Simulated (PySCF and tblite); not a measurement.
The numbers below are computed, except where a source is named.
Dynamics report: rotation

System: C₄H₇O (charge +1), numbered as in [CH2:1]=[CH:2][CH+:3][O:4][CH3:5].

Motion: rotation about the C2–C3 bond (torsion C1–C2–C3–O4 from 180° to 360°, rising). Level: PBE0/pcSseg-1 + D3(BJ) on B3LYP-D3(BJ)/def2-SVP stationary points, with GFN2-xTB thermal terms. Rates follow Eyring's equation with the number of equivalent paths and no tunnelling. Programs: tblite and PySCF.

| point | symmetry | E(GFN2) kcal/mol | E(DFT) kcal/mol | ZPE change kcal/mol | lowest mode cm⁻¹ |
| --- | --- | --- | --- | --- | --- |
| start | Cs | 0.0 | 0.0 | 0.00 | 131 |
| saddle | C1 | 10.9 | 16.5 | -0.84 | 299i |
| end | Cs | 1.5 | 2.2 | 0.00 | 118 |

| Property | Result |
| --- | --- |
| Electronic barrier | 16.5 kcal/mol |
| Barrier with zero-point energy | 15.7 kcal/mol |
| ΔH‡ (298 K) | 15.4 kcal/mol |
| ΔS‡ (298 K, symmetry apart) | -1.6 cal/(mol K) |
| Paths | 2 equivalent paths |
| End point | a different minimum |
| Mean lifetime of the start against this motion at 298 K | 33 ms |
| Cost | 95 s on 1 thread of Arm Neoverse V1, on a host shared with other jobs (rough), peak memory 0.57 GiB, launched as `OMP_NUM_THREADS=1 python ens_run.py task.json out` |

| T/K | ΔG‡ kcal/mol | k s⁻¹ | ΔG kcal/mol | k back s⁻¹ |
| --- | --- | --- | --- | --- |
| 150 | 15.7 | 9×10⁻¹¹ | 2.1 | 1.2×10⁻⁷ |
| 200 | 15.7 | 5.6×10⁻⁵ | 2.1 | 0.012 |
| 250 | 15.8 | 0.17 | 2.1 | 12 |
| 298 | 15.8 | 30 | 2.1 | 1010 |
| 350 | 15.9 | 1650 | 2.1 | 3.2×10⁴ |
| 400 | 16.0 | 3×10⁴ | 2.0 | 3.8×10⁵ |
| 500 | 16.2 | 1.7×10⁶ | 2.0 | 1.2×10⁷ |

ΔG and ΔG‡ leave out symmetry numbers and mirror images; rates count paths: 2 out, 2 back.

The ion is treated without a counter-ion.
